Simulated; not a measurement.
## Nudged elastic band run: C2H7Al

input.yaml

```yaml
crystal:
  periodic: [false, false, false]
  atoms:
    - { symbol: Al, position_ang: [0.456512, 0.010732, -0.050211] }
    - { symbol: C, position_ang: [0.983801, 0.119467, 1.85508] }
    - { symbol: H, position_ang: [0.057185, 0.072679, 2.463533] }
    - { symbol: H, position_ang: [1.513264, -0.823683, 2.105748] }
    - { symbol: C, position_ang: [1.83601, 1.33312, 2.272085] }
    - { symbol: H, position_ang: [2.087783, 1.313643, 3.349288] }
    - { symbol: H, position_ang: [2.789518, 1.373316, 1.71608] }
    - { symbol: H, position_ang: [1.313911, 2.286835, 2.07738] }
    - { symbol: H, position_ang: [0.955292, 1.10022, -1.128537] }
    - { symbol: H, position_ang: [-0.488075, -1.196328, -0.552447] }
basis:
  gaussian: { orbitals: "6-31G*" }
hamiltonian:
  xc: pbe
neb:
  order_check: false
  images: 9
  f_tol: 0.05
  max_iterations: 60
  final_atoms:
    - { symbol: Al, position_ang: [-0.67498922, 0.81427886, -0.44513487] }
    - { symbol: C, position_ang: [1.88151973, -0.12294343, 1.42315104] }
    - { symbol: H, position_ang: [0.97182411, -0.72908402, 1.24221751] }
    - { symbol: H, position_ang: [2.49999416, -0.69376974, 2.13755629] }
    - { symbol: C, position_ang: [1.52972142, 1.25720747, 1.98249738] }
    - { symbol: H, position_ang: [0.95075734, 1.18455018, 2.91812137] }
    - { symbol: H, position_ang: [2.43447656, 1.85826248, 2.17741452] }
    - { symbol: H, position_ang: [0.91935595, 1.8497403, 1.26317699] }
    - { symbol: H, position_ang: [2.44821004, -0.05044123, 0.47860827] }
    - { symbol: H, position_ang: [-1.4556691, 0.22220013, 0.9303905] }
  initial_path:
    images:
      - { positions_ang: [[0.456512, 0.010732, -0.050211], [0.983801, 0.119467, 1.85508], [0.057185, 0.072679, 2.463533], [1.513264, -0.823683, 2.105748], [1.83601, 1.33312, 2.272085], [2.087783, 1.313643, 3.349288], [2.789518, 1.373316, 1.71608], [1.313911, 2.286835, 2.07738], [0.955292, 1.10022, -1.128537], [-0.488075, -1.196328, -0.552447]] }
      - { positions_ang: [[0.38496472, -0.0051465, -0.0496531], [1.05414707, 0.09824926, 1.83081574], [0.10254359, 0.02117708, 2.37657772], [1.61179736, -0.79985906, 2.13474601], [1.81139204, 1.35288621, 2.24330423], [2.1126892, 1.33504154, 3.30330042], [2.7125944, 1.46975382, 1.64698699], [1.21060014, 2.24093009, 2.09846765], [1.12848274, 0.84606168, -0.84295777], [-0.62401026, -0.96909311, -0.6335889]] }
      - { positions_ang: [[0.31341744, -0.02102499, -0.0490952], [1.12449314, 0.07703152, 1.80655149], [0.14790218, -0.03032485, 2.28962244], [1.71033072, -0.77603512, 2.16374403], [1.78677408, 1.37265241, 2.21452347], [2.13759541, 1.35644008, 3.25731283], [2.6356708, 1.56619165, 1.57789397], [1.10728927, 2.19502517, 2.1195553], [1.30167347, 0.59190336, -0.55737854], [-0.75994552, -0.74185823, -0.7147308]] }
      - { positions_ang: [[0.24187016, -0.03690349, -0.04853729], [1.19483921, 0.05581378, 1.78228723], [0.19326078, -0.08182677, 2.20266716], [1.80886409, -0.75221118, 2.19274204], [1.76215612, 1.39241862, 2.1857427], [2.16250161, 1.37783862, 3.21132525], [2.5587472, 1.66262947, 1.50880096], [1.00397841, 2.14912026, 2.14064294], [1.47486421, 0.33774504, -0.2717993], [-0.89588077, -0.51462334, -0.7958727]] }
      - { positions_ang: [[0.17032288, -0.05278198, -0.04797939], [1.26518528, 0.03459604, 1.75802298], [0.23861937, -0.13332869, 2.11571188], [1.90739745, -0.72838724, 2.22174006], [1.73753816, 1.41218483, 2.15696194], [2.18740782, 1.39923716, 3.16533767], [2.4818236, 1.75906729, 1.43970795], [0.90066754, 2.10321534, 2.16173059], [1.64805494, 0.08358671, 0.01377993], [-1.03181603, -0.28738846, -0.8770146]] }
      - { positions_ang: [[0.0987756, -0.06866048, -0.04742149], [1.33553135, 0.0133783, 1.73375872], [0.28397796, -0.18483062, 2.02875661], [2.00593081, -0.7045633, 2.25073807], [1.71292019, 1.43195103, 2.12818117], [2.21231402, 1.4206357, 3.11935008], [2.4049, 1.85550511, 1.37061493], [0.79735668, 2.05731043, 2.18281824], [1.82124568, -0.17057161, 0.29935916], [-1.16775129, -0.06015357, -0.9581565]] }
      - { positions_ang: [[-0.05597736, 0.10792739, -0.12696417], [1.44472902, -0.01388605, 1.67163719], [0.42154719, -0.2936813, 1.87144879], [2.10474348, -0.70240458, 2.22810171], [1.67628044, 1.39700232, 2.09904441], [1.96000269, 1.37341859, 3.07910434], [2.41081531, 1.85605659, 1.53197485], [0.82175653, 2.0157964, 1.99888999], [1.94663855, -0.14654553, 0.33520898], [-1.22533485, -0.00368283, -0.5804471]] }
      - { positions_ang: [[-0.21073033, 0.28451526, -0.20650684], [1.5539267, -0.04115039, 1.60951565], [0.55911642, -0.40253198, 1.71414097], [2.20355615, -0.70024587, 2.20546536], [1.63964069, 1.36205361, 2.06990765], [1.70769135, 1.32620149, 3.0388586], [2.41673062, 1.85660806, 1.69333477], [0.84615638, 1.97428238, 1.81496174], [2.07203142, -0.12251946, 0.3710588], [-1.28291841, 0.05278791, -0.2027377]] }
      - { positions_ang: [[-0.36548329, 0.46110312, -0.28604952], [1.66312438, -0.06841474, 1.54739411], [0.69668565, -0.51138266, 1.55683315], [2.30236882, -0.69808716, 2.182829], [1.60300093, 1.32710489, 2.0407709], [1.45538001, 1.27898439, 2.99861286], [2.42264594, 1.85715953, 1.85469468], [0.87055624, 1.93276835, 1.63103349], [2.19742429, -0.09849338, 0.40690863], [-1.34050197, 0.10925865, 0.1749717]] }
      - { positions_ang: [[-0.52023625, 0.63769099, -0.36559219], [1.77232206, -0.09567908, 1.48527258], [0.83425488, -0.62023334, 1.39952533], [2.40118149, -0.69592845, 2.16019265], [1.56636118, 1.29215618, 2.01163414], [1.20306868, 1.23176728, 2.95836711], [2.42856125, 1.85771101, 2.0160546], [0.89495609, 1.89125433, 1.44710524], [2.32281717, -0.07446731, 0.44275845], [-1.39808554, 0.16572939, 0.5526811]] }
      - { positions_ang: [[-0.67498922, 0.81427886, -0.44513487], [1.88151973, -0.12294343, 1.42315104], [0.97182411, -0.72908402, 1.24221751], [2.49999416, -0.69376974, 2.13755629], [1.52972142, 1.25720747, 1.98249738], [0.95075734, 1.18455018, 2.91812137], [2.43447656, 1.85826248, 2.17741452], [0.91935595, 1.8497403, 1.26317699], [2.44821004, -0.05044123, 0.47860827], [-1.4556691, 0.22220013, 0.9303905]] }
```

Launched with:

```bash
$ dft run input.yaml --threads 1 --pin off --max-ram 2048MiB --backend cpu --events-out ev --progress --plain --runs-dir out
```

Output, in part (warnings, iteration lines, the closing report on the highest movable image, with atoms numbered from 0):

```
NEB end point (image 0): max|allowed force component| = 1.636e-2 eV/Å (the criterion of neb.relax_end_points is 1.000e-2)
NEB end point (image 10): max|allowed force component| = 2.207e-2 eV/Å (the criterion of neb.relax_end_points is 1.000e-2)
NEB iter   1: max|band force component| = 2.008e1 eV/Å  barrier→ = 7.2409 eV  barrier← = 6.4446 eV  Δτ_max = 0.1986 Å  (422 SCF iters)
NEB iter   2: max|band force component| = 8.169e0 eV/Å  barrier→ = 3.6281 eV  barrier← = 2.8318 eV  Δτ_max = 0.2000 Å  (255 SCF iters)
NEB iter   3: max|band force component| = 3.545e0 eV/Å  barrier→ = 3.1155 eV  barrier← = 2.3192 eV  Δτ_max = 0.2000 Å  (247 SCF iters)
NEB iter   4: max|band force component| = 1.769e0 eV/Å  barrier→ = 2.8502 eV  barrier← = 2.0538 eV  Δτ_max = 0.2000 Å  (241 SCF iters)
NEB iter   5: max|band force component| = 7.308e-1 eV/Å  barrier→ = 2.7359 eV  barrier← = 1.9396 eV  Δτ_max = 0.2000 Å  (247 SCF iters)
NEB iter   6: max|band force component| = 4.634e-1 eV/Å  barrier→ = 2.7020 eV  barrier← = 1.9057 eV  CI = image 5  Δτ_max = 0.2000 Å  (244 SCF iters)
NEB iter   7: max|band force component| = 2.941e-1 eV/Å  barrier→ = 2.6606 eV  barrier← = 1.8643 eV  CI = image 5  Δτ_max = 0.2000 Å  (245 SCF iters)
NEB iter   8: max|band force component| = 3.338e-1 eV/Å  barrier→ = 2.6152 eV  barrier← = 1.8189 eV  CI = image 5  Δτ_max = 0.1006 Å  (241 SCF iters)
NEB iter   9: max|band force component| = 2.781e-1 eV/Å  barrier→ = 2.5878 eV  barrier← = 1.7915 eV  CI = image 5  Δτ_max = 0.1998 Å  (241 SCF iters)
NEB iter  10: max|band force component| = 5.104e-1 eV/Å  barrier→ = 2.5355 eV  barrier← = 1.7392 eV  CI = image 5  Δτ_max = 0.1005 Å  (242 SCF iters)
NEB iter  11: max|band force component| = 6.648e-1 eV/Å  barrier→ = 2.5007 eV  barrier← = 1.7043 eV  CI = image 5  Δτ_max = 0.1005 Å  (240 SCF iters)
NEB iter  12: max|band force component| = 7.478e-1 eV/Å  barrier→ = 2.4579 eV  barrier← = 1.6616 eV  CI = image 5  Δτ_max = 0.1003 Å  (248 SCF iters)
NEB iter  13: max|band force component| = 8.155e-1 eV/Å  barrier→ = 2.4075 eV  barrier← = 1.6112 eV  CI = image 5  Δτ_max = 0.1990 Å  (232 SCF iters)
NEB iter  14: max|band force component| = 9.411e-1 eV/Å  barrier→ = 2.3166 eV  barrier← = 1.5203 eV  CI = image 5  Δτ_max = 0.1999 Å  (235 SCF iters)
NEB iter  15: max|band force component| = 1.089e0 eV/Å  barrier→ = 2.2420 eV  barrier← = 1.4457 eV  CI = image 5  Δτ_max = 0.2000 Å  (240 SCF iters)
NEB iter  16: max|band force component| = 9.067e-1 eV/Å  barrier→ = 2.1929 eV  barrier← = 1.3966 eV  CI = image 5  Δτ_max = 0.1983 Å  (243 SCF iters)
NEB iter  17: max|band force component| = 5.773e-1 eV/Å  barrier→ = 2.1796 eV  barrier← = 1.3833 eV  CI = image 5  Δτ_max = 0.1332 Å  (241 SCF iters)
NEB iter  18: max|band force component| = 2.650e-1 eV/Å  barrier→ = 2.1881 eV  barrier← = 1.3918 eV  CI = image 5  Δτ_max = 0.1250 Å  (246 SCF iters)
NEB iter  19: max|band force component| = 2.701e-1 eV/Å  barrier→ = 2.1643 eV  barrier← = 1.3680 eV  CI = image 5  Δτ_max = 0.0517 Å  (246 SCF iters)
NEB iter  20: max|band force component| = 1.390e-1 eV/Å  barrier→ = 2.1636 eV  barrier← = 1.3673 eV  CI = image 5  Δτ_max = 0.0460 Å  (245 SCF iters)
NEB iter  21: max|band force component| = 4.476e-2 eV/Å  barrier→ = 2.1632 eV  barrier← = 1.3669 eV  CI = image 5  Δτ_max = 0.0000 Å  (462 SCF iters)
Total energy: -8774.75708478 eV, -322.4663751217 hartree
Atom 0 at     0.452388     0.679605    -0.123009 Å, force     0.017083    -0.023421     0.023752 eV/Å
Atom 1 at     1.427130    -0.202218     1.865408 Å, force     0.003564     0.022360     0.019722 eV/Å
Atom 2 at     0.577818    -0.709195     2.328356 Å, force    -0.000140    -0.002646     0.001281 eV/Å
Atom 3 at     2.361189    -0.769421     1.860117 Å, force    -0.004059    -0.005067    -0.003854 eV/Å
Atom 4 at     1.512335     1.255265     1.960115 Å, force    -0.006694    -0.040523     0.018513 eV/Å
Atom 5 at     0.731064     1.727042     2.572210 Å, force     0.002281     0.011123    -0.002399 eV/Å
Atom 6 at     2.512860     1.655097     2.188937 Å, force     0.000299     0.000649    -0.002946 eV/Å
Atom 7 at     1.391878     1.851768     0.865883 Å, force    -0.005775     0.020154    -0.021212 eV/Å
Atom 8 at     1.534936    -0.513436     0.008863 Å, force    -0.006272     0.014005    -0.026760 eV/Å
Atom 9 at    -0.996396     0.615494     0.581119 Å, force    -0.000288     0.003367    -0.006097 eV/Å
Dipole moment:     0.169116     0.069843     0.331748 e Å
```

The forces met the threshold. Neighbouring images differ by up to 1.9 eV, so the band resolves the path poorly. A vibrational analysis at the climbing image gives one clearly imaginary mode, 790i cm⁻¹: a first-order saddle point. The orbitals stay closed-shell, which can raise the energy where a bond breaks towards radicals; this wasn't checked here.

Final band (atoms are numbered from 1 in the order of the input):

```csv
image,path coordinate (Å),energy (kcal/mol),Al1–C2 (Å),Al1–H9 (Å),C2–H9 (Å)
0,0.00,0.0,1.98,1.61,3.14
1,1.38,0.3,1.98,1.61,3.11
2,2.75,0.7,1.98,1.61,3.13
3,4.13,2.3,1.97,1.61,3.14
4,5.50,5.9,1.94,1.58,2.87
5,6.87,49.9,2.38,1.62,1.89
6,7.46,29.6,2.53,1.86,1.25
7,8.04,20.4,2.98,2.36,1.12
8,8.63,19.0,3.17,2.68,1.11
9,9.21,18.5,3.32,3.11,1.11
10,9.80,18.4,3.30,3.37,1.10
```

Time of the run: 5.9 min on 1 thread of Arm Neoverse V2 (shared host), peak memory 0.12 GiB.
